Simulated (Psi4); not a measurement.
# wB97M-V/def2-TZVP run of CHNS (isothiocyanic acid)

Aim: the vertical ionisation energy of CHNS (isothiocyanic acid) at wB97M-V/def2-TZVP, from 2 runs. Input form: a Python script.

The calculation is run with Psi4 1.11.

1 further run of the same task is left out (set aside as unsound or not needed).

### Step 1. The system as given

The species is CHNS (4 atoms), meant as a singlet with charge 0. As SMILES, `N=C=S`. The shape is that of a PBE0-D4/def2-TZVP optimisation.

Bond lengths: N1–C2 1.197 Å, C2–S3 1.563 Å, N1–H4 1.004 Å. Angles: N1–C2–S3 174.4°, C2–N1–H4 132.5°.

### Step 2. A single-point energy at wB97M-V/def2-TZVP

job.py

```python
import psi4

psi4.set_memory(2200000000)
psi4.set_num_threads(1)
psi4.set_output_file('run.log', False)

m = psi4.geometry("""
0 1
N     -0.47256381     1.19931468    -0.89813014
C      0.57872863    -0.38964263     0.32253845
S      2.19752472    -2.33795026     1.84310658
H     -2.30370843     1.52825931    -1.26751490
units bohr
symmetry c1
no_reorient
no_com
""")

psi4.set_options({
    'basis': 'def2-TZVP',
    'puream': True,
    'e_convergence': 1e-09,
    'd_convergence': 1e-08,
    'scf_type': 'pk',
    'dft_radial_points': 99,
    'dft_spherical_points': 590,
})

energy_value = psi4.energy('wb97m-v', molecule=m)
print('E =', round(energy_value, 9))
```

Command:

```bash
$ python job.py
```

run.log:

```text
[...]
  Running in c1 symmetry.
[...]
  Nuclear repulsion =   80.201261349924096
[...]
  Multiplicity = 1
[...]
  Nalpha       = 15
  Nbeta        = 15
[...]
    Number of basis functions: 105
[...]
   @RKS iter   1:  -491.50811982464865   -4.14983e-01   5.68153e-03 DIIS/ADIIS
[...]
   @RKS iter  13:  -491.63567969653309   -1.70530e-12   3.40941e-09 DIIS
[...]
    Orbital Energies [Eh]
    ---------------------
    Doubly Occupied:
       1A    -89.191322     2A    -14.537745     3A    -10.467414
       4A     -8.121594     5A     -6.031358     6A     -6.026587
       7A     -6.025152     8A     -1.088342     9A     -0.910774
      10A     -0.727507    11A     -0.556050    12A     -0.521779
      13A     -0.521565    14A     -0.367530    15A     -0.353501
[...]
  @RKS Final Energy:  -491.63567969653309
   => Energetics <=
    Nuclear Repulsion Energy =             80.2012613499240956
    One-Electron Energy =                -834.7327364130986780
    Two-Electron Energy =                 291.6088558193645213
    DFT Exchange-Correlation Energy =     -28.8364840723519649
    Empirical Dispersion Energy =           0.0000000000000000
    VV10 Nonlocal Energy =                  0.1234236196289695
    Total Energy =                       -491.6356796965330886
[...]
 Multipole Moments:
 ------------------------------------------------------------------------------------
     Multipole            Electronic (a.u.)      Nuclear  (a.u.)        Total (a.u.)
 ------------------------------------------------------------------------------------
 L = 1.  Multiply by 2.5417464519 to convert [e a0] to [Debye]
 Dipole X            :        -33.7695349           33.0211122           -0.7484227
 Dipole Y            :         30.0193391          -29.8215979            0.1977413
 Dipole Z            :        -24.0670805           23.8705101           -0.1965704
 Magnitude           :                                                    0.7986727
[...]
```

On the terminal:

```text
E = -491.635679697
```

Run time: 79 s. Hardware: 1 thread of Intel Xeon Platinum 8259CL at 2.50GHz (Skylake/Cascade Lake), shared host; peak memory 1.1 GiB.

### Step 3. The doublet cation, same level

chns.xyz

```xyz
4
CHNS
N     -0.250070     0.634650    -0.475270
C      0.306250    -0.206190     0.170680
S      1.162880    -1.237190     0.975330
H     -1.219070     0.808720    -0.670740
```

job.py

```python
import psi4

psi4.set_memory('2200 MB')
psi4.set_num_threads(1)
psi4.set_output_file('output.dat', False)

with open('chns.xyz') as f:
    atoms = ''.join(f.readlines()[2:])
molecule = psi4.geometry('1 2\n' + atoms + 'symmetry c1\nno_reorient\nno_com')

psi4.set_options({
    'basis': 'def2-TZVP',
    'reference': 'uks',
    'puream': True,
    'e_convergence': 1e-09,
    'd_convergence': 1e-08,
    'scf_type': 'pk',
    'dft_radial_points': 99,
    'dft_spherical_points': 590,
    'maxiter': 100,
})

result = psi4.energy("WB97M-V", molecule=molecule)
print('E =', round(result, 9))
```

Command:

```bash
$ python job.py
```

output.dat:

```text
[...]
  Running in c1 symmetry.
[...]
  Nuclear repulsion =   80.201261281549932
[...]
  Multiplicity = 2
[...]
  Nalpha       = 15
  Nbeta        = 14
[...]
    Number of basis functions: 105
[...]
   @UKS iter   1:  -491.16931652684519   -7.61797e-02   4.69676e-03 DIIS/ADIIS
[...]
   @UKS iter  16:  -491.26948914800653   -3.97904e-12   6.05419e-09 DIIS
[...]
   @S^2 Observed:                7.727804726E-01
[...]
    Orbital Energies [Eh]
    ---------------------
    Alpha Occupied:
       1A    -89.530316     2A    -14.841232     3A    -10.734635
       4A     -8.454858     5A     -6.370485     6A     -6.362131
       7A     -6.355955     8A     -1.369861     9A     -1.216426
      10A     -0.998195    11A     -0.849701    12A     -0.806774
      13A     -0.794610    14A     -0.668646    15A     -0.655381
    Alpha Virtual:
      16A     -0.217125    17A     -0.193593    18A     -0.115503
      19A     -0.074242    20A     -0.038480    21A      0.028040
      22A      0.065015    23A      0.074540    24A      0.135754
      25A      0.140533    26A      0.141774    27A      0.145106
[...]
  @UKS Final Energy:  -491.26948914800653
   => Energetics <=
    Nuclear Repulsion Energy =             80.2012612815499324
    One-Electron Energy =                -825.7973167563430934
    Two-Electron Energy =                 282.8818431580518791
    DFT Exchange-Correlation Energy =     -28.6760453070876267
    Empirical Dispersion Energy =           0.0000000000000000
    VV10 Nonlocal Energy =                  0.1207684758223758
    Total Energy =                       -491.2694891480065280
[...]
 Multipole Moments:
 ------------------------------------------------------------------------------------
     Multipole            Electronic (a.u.)      Nuclear  (a.u.)        Total (a.u.)
 ------------------------------------------------------------------------------------
 L = 1.  Multiply by 2.5417464519 to convert [e a0] to [Debye]
 Dipole X            :        -32.6176298           33.0211121            0.4034823
 Dipole Y            :         28.9631070          -29.8215979           -0.8584909
 Dipole Z            :        -23.2229022           23.8705102            0.6476080
 Magnitude           :                                                    1.1485646
[...]
```

The script printed:

```text
E = -491.269489148
```

Run time: 1.9 min. Hardware: 1 thread of Intel Xeon Platinum 8259CL at 2.50GHz (Skylake/Cascade Lake), shared host; peak memory 1.1 GiB.

### Step 4. Results

Level: wB97M-V/def2-TZVP.

| quantity | value |
| --- | --- |
| singlet CHNS: total energy | -491.63568 Eh |
| singlet CHNS: dipole moment | 2.03 D |
| singlet CHNS: HOMO energy | -9.62 eV |
| singlet CHNS: LUMO energy | 1.06 eV |
| singlet CHNS: HOMO–LUMO gap | 10.68 eV |
| doublet cation: total energy | -491.26949 Eh |
| doublet cation: HOMO energy (highest over α and β) | -17.40 eV |
| doublet cation: LUMO energy (lowest over α and β) | -10.28 eV |
| doublet cation: ⟨S²⟩ | 0.773 |
| vertical ionisation energy (to the doublet cation) | 9.965 eV |

What this shows: The vertical ionisation energy comes to 9.96 eV (961 kJ/mol). The negative HOMO energy of the first species, 9.62 eV, lies 0.35 eV below that difference.
